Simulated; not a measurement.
# One shape, several levels: triplet C4H5N

Wanted: a comparison of 6 runs (UHF/cc-pVDZ, UB3LYP/6-31G*, U-r2SCAN0/cc-pVDZ, UPBE0/cc-pVDZ, RPA@PBE/cc-pVDZ, RPA@PBE0/cc-pVDZ) of triplet C4H5N. 

Program for the calculation: unnamed code.

42 further runs of the same task are left out: 42 set aside as unsound or not needed.

## 1. Starting point

The species is C4H5N (10 atoms), meant as a triplet with charge 0. SMILES of the parent species: `C/C=C/C#N`. Geometry: relaxed at PBE0-D4/def2-TZVP. That shape belongs to the parent species and isn't relaxed for this state.

Bond lengths: C1–C2 1.483 Å, C2–C3 1.333 Å, C3–C4 1.421 Å, C4–N5 1.152 Å, C1–H6 1.094 Å, C1–H7 1.094 Å, C1–H8 1.091 Å, C2–H9 1.087 Å, C3–H10 1.086 Å. Some angles: C1–C2–C3 124.4°, C2–C3–C4 122.6°, C3–C4–N5 179.0°, C1–C2–H9 117.2°, C3–C2–H9 118.4°, C2–C1–H6 110.5°, C2–C1–H7 110.5°, C2–C1–H8 111.9°, C2–C3–H10 121.2°, C4–C3–H10 116.2°.

## 2. A single-point energy at UHF/cc-pVDZ (run 1)

molecule.yaml reads:

```yaml
basis:
  gaussian:
    orbitals: cc-pVDZ
crystal:
  periodic: [false, false, false]
  atoms:
    - {symbol: C, position_ang: [-0.671820, -1.304830, 0.459770]}
    - {symbol: C, position_ang: [-0.394790, 0.111030, 0.117550]}
    - {symbol: C, position_ang: [0.766730, 0.556490, -0.362690]}
    - {symbol: C, position_ang: [0.990080, 1.923780, -0.677640]}
    - {symbol: "N", position_ang: [1.190610, 3.028220, -0.938870]}
    - {symbol: H, position_ang: [-0.953280, -1.396560, 1.513360]}
    - {symbol: H, position_ang: [-1.519710, -1.680820, -0.121100]}
    - {symbol: H, position_ang: [0.190730, -1.945580, 0.272300]}
    - {symbol: H, position_ang: [-1.198750, 0.826070, 0.272020]}
    - {symbol: H, position_ang: [1.600210, -0.117820, -0.534690]}
magnetization:
  spin_polarized: true
  initial_magnetization: 2
hamiltonian:
  xc: hf
accuracy: high
output:
  orbitals: {seedname: orbitals}
```

Launch:

```console
dft run molecule.yaml --threads 1 --pin off --max-ram 3480MiB --events-out events.jsonl --progress --plain --runs-dir runs
```

Standard output:

```text
Warning: RAYON_NUM_THREADS=1 ignored (pool sized by the plan → 1); use --threads N
Functional definition: HF
  name "HF"
  exchange = exact_x
  correlation = 0
2245 factors; integrals over basis functions are off by at most 9.3e-9 eV
mean field evaluation 1: about -5675.2667 eV, gradient 2.3e1 eV
mean field evaluation 2: about -5675.2699 eV, gradient 2.3e1 eV
mean field evaluation 4: about -5679.0401 eV, gradient 5.1e0 eV
mean field evaluation 8: about -5679.4441 eV, gradient 3.5e-1 eV
mean field evaluation 16: about -5679.4554 eV, gradient 2.0e-8 eV
mean field evaluation 32: about -5676.0444 eV, gradient 1.5e0 eV
mean field -5679.45540902 eV, -208.7161366084 hartree, gradient 2.6e-8 eV, S^2 2.153014; 1 other end points of the search recorded, 0 dependent functions left out
reference -5679.45540902 eV, -208.7161366084 hartree; 19, 17 occupied and 76, 78 virtual orbitals, 2245 factors
Total energy: -5679.45540902 eV, -208.7161366084 hartree
```

It took 8.1 s on 1 thread of Arm Neoverse V1, shared host; peak memory 0.34 GiB.

## 3. The energy at UB3LYP/6-31G(d) (Cartesian functions) (run 2)

in.yaml reads:

```yaml
crystal:
  periodic: [false, false, false]
  atoms:
    - {symbol: C, position_ang: [-0.671820, -1.304830, 0.459770]}
    - {symbol: C, position_ang: [-0.394790, 0.111030, 0.117550]}
    - {symbol: C, position_ang: [0.766730, 0.556490, -0.362690]}
    - {symbol: C, position_ang: [0.990080, 1.923780, -0.677640]}
    - {symbol: N, position_ang: [1.190610, 3.028220, -0.938870]}
    - {symbol: H, position_ang: [-0.953280, -1.396560, 1.513360]}
    - {symbol: H, position_ang: [-1.519710, -1.680820, -0.121100]}
    - {symbol: H, position_ang: [0.190730, -1.945580, 0.272300]}
    - {symbol: H, position_ang: [-1.198750, 0.826070, 0.272020]}
    - {symbol: H, position_ang: [1.600210, -0.117820, -0.534690]}
basis:
  gaussian: {orbitals: "6-31G*"}
hamiltonian: {xc: {name: B3LYP}}
output: {orbitals: {seedname: orbitals}}
magnetization: {spin_polarized: true, initial_magnetization: 2}
accuracy: high
```

Launch:

```console
dft run in.yaml --threads 1 --pin off --max-ram 3480MiB --events-out events.jsonl --progress --plain --runs-dir runs
```

Standard output:

```text
Warning: RAYON_NUM_THREADS=1 ignored (pool sized by the plan → 1); use --threads N
Functional definition: B3LYP
  name "B3LYP"
  parameter a0 = 0.2
  parameter ax = 0.72
  parameter ac = 0.81
  exchange = (1 - a0 - ax)*slater_x + ax*b88_x + a0*exact_x
  correlation = (1 - ac)*vwn_rpa_c + ac*lyp_c
1932 factors; integrals over basis functions are off by at most 3.2e-9 eV
mean field evaluation 1: about -5707.9558 eV, gradient 3.7e1 eV
mean field evaluation 2: about -5701.8070 eV, gradient 5.2e1 eV
mean field evaluation 4: about -5714.5396 eV, gradient 2.5e0 eV
mean field evaluation 8: about -5714.7273 eV, gradient 6.6e-1 eV
mean field evaluation 16: about -5714.7309 eV, gradient 1.1e-3 eV
mean field -5714.73090134 eV, -210.0124870406 hartree, gradient 7.3e-8 eV, S^2 2.015126; 0 other end points of the search recorded, 0 dependent functions left out
reference -5714.73093465 eV, -210.0124882647 hartree; 19, 17 occupied and 66, 68 virtual orbitals, 1932 factors
Total energy: -5714.73093465 eV, -210.0124882647 hartree
```

It took 13 s on 1 thread of Arm Neoverse V1, shared host; peak memory 0.37 GiB.

## 4. The energy at U-r2SCAN0/cc-pVDZ (run 3)

Changes to in.yaml since step 3:

```diff
@@ -14,6 +14,10 @@
 basis:
-  gaussian: {orbitals: "6-31G*"}
-hamiltonian: {xc: {name: B3LYP}}
+  gaussian:
+    orbitals: cc-pVDZ
+magnetization:
+  spin_polarized: true
+  initial_magnetization: 2
+hamiltonian:
+  xc: {name: r2SCAN0}
+accuracy: high
 output: {orbitals: {seedname: orbitals}}
-magnetization: {spin_polarized: true, initial_magnetization: 2}
-accuracy: high
```

Launch:

```console
dft run in.yaml --threads 1 --pin off --max-ram 3480MiB --events-out events.jsonl --progress --plain --runs-dir runs
```

Standard output:

```text
Warning: RAYON_NUM_THREADS=1 ignored (pool sized by the plan → 1); use --threads N
Functional definition: r2SCAN0
  name "r2SCAN0"
  parameter a = 0.25
  parameter k0 = 0.174
  parameter k1 = 0.065
  parameter a1 = 4.9479
  exchange = (1 - a)*r2scan_x(k0 = k0, k1 = k1, a1 = a1) + a*exact_x
  correlation = r2scan_c
2245 factors; integrals over basis functions are off by at most 9.3e-9 eV
mean field evaluation 1: about -5705.9608 eV, gradient 3.1e1 eV
mean field evaluation 2: about -5705.7986 eV, gradient 3.3e1 eV
mean field evaluation 4: about -5710.8103 eV, gradient 2.3e0 eV
mean field evaluation 8: about -5711.1610 eV, gradient 2.1e-1 eV
mean field evaluation 16: about -5711.1619 eV, gradient 1.5e-3 eV
mean field evaluation 32: about -5711.1619 eV, gradient 9.7e-8 eV
mean field -5711.16186938 eV, -209.8813275350 hartree, gradient 9.7e-8 eV, S^2 2.033706; 0 other end points of the search recorded, 0 dependent functions left out
reference -5711.16187062 eV, -209.8813275809 hartree; 19, 17 occupied and 76, 78 virtual orbitals, 2245 factors
Total energy: -5711.16187062 eV, -209.8813275809 hartree
```

It took 29 s on 1 thread of Arm Neoverse V1, shared host; peak memory 0.58 GiB.

Runs 4 to 5 aren't shown in full; the table further down has their settings and results.

## 5. The energy at RPA@PBE0/cc-pVDZ (run 6)

Changes to in.yaml since step 4:

```diff
@@ -14,10 +14,6 @@
 basis:
-  gaussian:
-    orbitals: cc-pVDZ
-magnetization:
-  spin_polarized: true
-  initial_magnetization: 2
-hamiltonian:
-  xc: {name: r2SCAN0}
+  gaussian: {orbitals: cc-pVDZ}
+magnetization: {spin_polarized: true, initial_magnetization: 2}
+hamiltonian: {xc: {name: PBE0}}
+correlation: {method: rpa, frozen_orbitals: {C: 1, H: 0, "N": 1}}
 accuracy: high
-output: {orbitals: {seedname: orbitals}}
```

Launch:

```console
dft run in.yaml --threads 1 --pin off --max-ram 3480MiB --events-out events.jsonl --progress --plain --runs-dir runs
```

Standard output, shortened:

```text
Warning: RAYON_NUM_THREADS=1 ignored (pool sized by the plan → 1); use --threads N
Functional definition: PBE0
  name "PBE0"
[...]
2245 factors; integrals over basis functions are off by at most 9.3e-9 eV
[...]
mean field -5708.14521108 eV, -209.7704673872 hartree, gradient 6.6e-8 eV, S^2 2.019876; 0 other end points of the search recorded, 0 dependent functions left out
5 core orbitals not correlated: weight in the atoms' cores, before any rotation towards them, 1.000 or more for the frozen orbitals, at most 0.000 for the correlated occupied ones
reference -5678.65953146 eV, -208.6868886476 hartree; 14, 12 occupied and 76, 78 virtual orbitals, 2245 factors
Total energy: -5704.26966880 eV, -209.6280438355 hartree
```

It took 23 s on 1 thread of Arm Neoverse V1, shared host; peak memory 0.44 GiB.

## 6. The series

| run | level | Cartesian functions | frozen core orbitals | energy (Eh) | HOMO energy (eV) | ⟨S²⟩ | wall time |
| --- | --- | --- | --- | --- | --- | --- | --- |
| 1 | UHF/cc-pVDZ | no | – | -208.716137 | -7.31 | 2.153 | 8.1 s |
| 2 | UB3LYP/6-31G* (Cartesian functions) | yes | – | -210.012488 | -3.66 | 2.015 | 13 s |
| 3 | U-r2SCAN0/cc-pVDZ | no | – | -209.881328 | -4.44 | 2.034 | 29 s |
| 4 | UPBE0/cc-pVDZ | no | – | -209.770467 | -4.11 | 2.020 | 16 s |
| 5 | RPA@PBE/cc-pVDZ | no | 5 | -209.711586 | – | 2.008 | 20 s |
| 6 | RPA@PBE0/cc-pVDZ | no | 5 | -209.628044 | – | 2.020 | 23 s |

## 7. Outcome

| quantity | value |
| --- | --- |
| run 6: total energy | -209.62804 Eh |
| run 6: RPA correlation energy (valence) | -941.2 mEh |
| run 6: ⟨S²⟩ of the reference determinant | 2.020 |

In words: Totals of different functionals can't be ranked against each other. Spin contamination of the reference: run 1 ⟨S²⟩ = 2.15. All runs together took 1.8 min, the longest 29 s.
